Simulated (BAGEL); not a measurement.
**HF/6-31G(d) (density fitting with cc-pvqz-jkfit, spherical functions) run of C3H4N2 (imidazole)**

What is the energy change on altering one bond length of C3H4N2 (imidazole) at HF/6-31G* (density fitting with cc-pvqz-jkfit, spherical functions)? 

The results are computed with BAGEL 1.2.2.

## (1) The system as given

C3H4N2 has 9 atoms, charge 0, and is taken as a singlet. SMILES: `c1c[nH]cn1`. Geometry: relaxed at PBE0-D4/def2-TZVP.

Bond lengths: C1–C2 1.365 Å, C2–N3 1.369 Å, N3–C4 1.355 Å, C1–N5 1.368 Å, C4–N5 1.307 Å, C1–H6 1.079 Å, C2–H7 1.077 Å, N3–H8 1.004 Å, C4–H9 1.080 Å. Some angles: C1–C2–N3 105.1°, C2–C1–N5 110.6°, C2–N3–C4 107.4°, N3–C4–N5 111.6°, C1–N5–C4 105.4°, C1–C2–H7 132.5°, N3–C2–H7 122.4°, C2–C1–H6 127.8°, N5–C1–H6 121.6°, C2–N3–H8 126.2°.

## (2) The energy at HF/6-31G(d) (density fitting with cc-pvqz-jkfit, spherical functions)

Input file calc.json:

```json
{ "bagel" : [

{
  "title" : "molecule",
  "basis" : "6-31gs.json",
  "df_basis" : "cc-pvqz-jkfit",
  "angstrom" : "true",
  "geometry" : [
    { "atom" : "C", "xyz" : [    0.001410,    1.139060,   -0.466270 ] },
    { "atom" : "C", "xyz" : [    0.708380,   -0.004470,   -0.704160 ] },
    { "atom" : "N", "xyz" : [    0.203350,   -0.924240,    0.174540 ] },
    { "atom" : "C", "xyz" : [   -0.767960,   -0.307830,    0.891010 ] },
    { "atom" : "N", "xyz" : [   -0.915140,    0.938890,    0.528890 ] },
    { "atom" : "H", "xyz" : [    0.102920,    2.094350,   -0.957320 ] },
    { "atom" : "H", "xyz" : [    1.499340,   -0.241150,   -1.395890 ] },
    { "atom" : "H", "xyz" : [    0.499250,   -1.879370,    0.269450 ] },
    { "atom" : "H", "xyz" : [   -1.331530,   -0.815240,    1.659740 ] }
  ]
},
{ "title" : "hf", "charge" : 0 },
{ "title" : "print", "file" : "orbitals.molden", "orbitals" : "true" }

]}
```

The basis set 6-31G* is read from a file made from the Basis Set Exchange's data (not shown).

Run with:

```
BAGEL_NUM_THREADS=1 BAGEL calc.json > calc.out
```

Output:

```text
* using 1 threads per process

  ===============================================================
  ===============================================================

  *** Geometry ***

  { "atom" : "C", "xyz" : [      0.002665,      2.152511,     -0.881123 ] },
  { "atom" : "C", "xyz" : [      1.338644,     -0.008447,     -1.330670 ] },
  { "atom" : "N", "xyz" : [      0.384276,     -1.746560,      0.329833 ] },
  { "atom" : "C", "xyz" : [     -1.451234,     -0.581714,      1.683765 ] },
  { "atom" : "N", "xyz" : [     -1.729364,      1.774245,      0.999457 ] },
  { "atom" : "H", "xyz" : [      0.194491,      3.957748,     -1.809073 ] },
  { "atom" : "H", "xyz" : [      2.833342,     -0.455707,     -2.637850 ] },
  { "atom" : "H", "xyz" : [      0.943446,     -3.551495,      0.509187 ] },
  { "atom" : "H", "xyz" : [     -2.516227,     -1.540580,      3.136454 ] },

  Number of auxiliary basis functions:      734

  Since a DF basis is specified, we compute 2- and 3-index integrals:
    o Being stored without compression. Storage requirement is 0.036 GB

  Number of basis functions:       78
  Number of electrons      :       36

    * METHOD: MOLECULE                             0.57

  *** RHF ***

  === Nuclear Repulsion ===
   164.1204521348

      * DIIS with orbital gradients will be used.

  === RHF iteration (6-31gs.json) ===
      0       -224.62800098          0.01963060           0.09
      1       -224.76693713          0.01083865           0.08
      2       -224.80972399          0.00223576           0.08
      3       -224.81215513          0.00097112           0.08
      4       -224.81251951          0.00015143           0.08
      5       -224.81254824          0.00007765           0.08
      6       -224.81255382          0.00003743           0.09
      7       -224.81255584          0.00000908           0.09
      8       -224.81255598          0.00000367           0.09
      9       -224.81255600          0.00000159           0.08
     10       -224.81255600          0.00000055           0.09
     11       -224.81255600          0.00000014           0.09
     12       -224.81255600          0.00000006           0.09
     13       -224.81255600          0.00000003           0.09
     14       -224.81255600          0.00000001           0.08
    * SCF iteration converged.

    * Permanent dipole moment:
           (   -0.741097,     1.335646,     0.193517) a.u.

    * METHOD: HF                                   1.46

    * METHOD: PRINT                                0.02

  ===============================================================
```

Wall time 2.2 s (1 thread of Arm Neoverse V1, shared host); peak memory 0.14 GiB.

## (3) The distorted shape, same level

Input file input.json:

```json
{ "bagel": [

{
  "title": "molecule",
  "basis": "6-31gs.json",
  "df_basis": "cc-pvqz-jkfit",
  "angstrom": "true",
  "geometry": [
    { "atom": "C", "xyz": [   -0.235864,    1.210060,   -0.258763 ] },
    { "atom": "C", "xyz": [    0.471106,    0.066530,   -0.496653 ] },
    { "atom": "N", "xyz": [   -0.033924,   -0.853240,    0.382047 ] },
    { "atom": "C", "xyz": [   -1.005234,   -0.236830,    1.098517 ] },
    { "atom": "N", "xyz": [   -1.152414,    1.009890,    0.736397 ] },
    { "atom": "H", "xyz": [   -0.134354,    2.165350,   -0.749813 ] },
    { "atom": "H", "xyz": [    1.499340,   -0.241150,   -1.395890 ] },
    { "atom": "H", "xyz": [    0.261976,   -1.808370,    0.476957 ] },
    { "atom": "H", "xyz": [   -1.568804,   -0.744240,    1.867247 ] }
  ]
},
{ "title": "hf" },
{ "title": "print", "file": "orbitals.molden", "orbitals": "true" }

]}
```

The basis set 6-31G* is read from a file made from the Basis Set Exchange's data (not shown).

Run with:

```
BAGEL_NUM_THREADS=1 BAGEL input.json > input.out
```

Output:

```text
* using 1 threads per process

  ===============================================================
  ===============================================================

  *** Geometry ***

  { "atom" : "C", "xyz" : [     -0.445718,      2.286682,     -0.488991 ] },
  { "atom" : "C", "xyz" : [      0.890261,      0.125723,     -0.938538 ] },
  { "atom" : "N", "xyz" : [     -0.064107,     -1.612390,      0.721964 ] },
  { "atom" : "C", "xyz" : [     -1.899617,     -0.447544,      2.075896 ] },
  { "atom" : "N", "xyz" : [     -2.177747,      1.908416,      1.391589 ] },
  { "atom" : "H", "xyz" : [     -0.253892,      4.091918,     -1.416941 ] },
  { "atom" : "H", "xyz" : [      2.833342,     -0.455707,     -2.637850 ] },
  { "atom" : "H", "xyz" : [      0.495063,     -3.417324,      0.901318 ] },
  { "atom" : "H", "xyz" : [     -2.964610,     -1.406410,      3.528585 ] },

  Number of auxiliary basis functions:      734

  Since a DF basis is specified, we compute 2- and 3-index integrals:
    o Being stored without compression. Storage requirement is 0.036 GB

  Number of basis functions:       78
  Number of electrons      :       36

    * METHOD: MOLECULE                             0.58

  *** RHF ***

  === Nuclear Repulsion ===
   162.8540276498

      * DIIS with orbital gradients will be used.

  === RHF iteration (6-31gs.json) ===
      0       -224.56869558          0.02002343           0.08
      1       -224.71276687          0.01150270           0.08
      2       -224.76189051          0.00231777           0.08
      3       -224.76460000          0.00108006           0.08
      4       -224.76504797          0.00015454           0.08
      5       -224.76507879          0.00007350           0.08
      6       -224.76508324          0.00003255           0.08
      7       -224.76508435          0.00000697           0.08
      8       -224.76508441          0.00000345           0.08
      9       -224.76508442          0.00000141           0.08
     10       -224.76508443          0.00000067           0.08
     11       -224.76508443          0.00000042           0.08
     12       -224.76508443          0.00000011           0.08
     13       -224.76508443          0.00000003           0.08
     14       -224.76508443          0.00000001           0.08
     15       -224.76508443          0.00000000           0.08
    * SCF iteration converged.

    * Permanent dipole moment:
           (   -0.699857,     1.328200,     0.155456) a.u.

    * METHOD: HF                                   1.51

    * METHOD: PRINT                                0.02

  ===============================================================
```

Wall time 2.2 s (1 thread of Arm Neoverse V1, shared host); peak memory 0.14 GiB.

## (4) Outcome

Level: HF/6-31G* (density fitting with cc-pvqz-jkfit, spherical functions).

| quantity | value |
| --- | --- |
| first shape: total energy | -224.81256 Eh |
| first shape: dipole moment | 3.91 D |
| first shape: HOMO energy | -8.57 eV |
| first shape: LUMO energy | 5.24 eV |
| first shape: HOMO–LUMO gap | 13.81 eV |
| distorted shape: total energy | -224.76508 Eh |
| distorted shape: dipole moment | 3.84 D |
| distorted shape: HOMO energy | -8.64 eV |
| distorted shape: LUMO energy | 5.12 eV |
| distorted shape: HOMO–LUMO gap | 13.77 eV |
| energy change with the C2–H7 bond stretched from 1.077 to 1.400 Å | 1.292 eV |

With the C2–H7 bond stretched from 1.077 to 1.400 Å the energy rises by 1.29 eV (30 kcal/mol). The first shape isn't relaxed at this level, so the change isn't measured from a minimum.
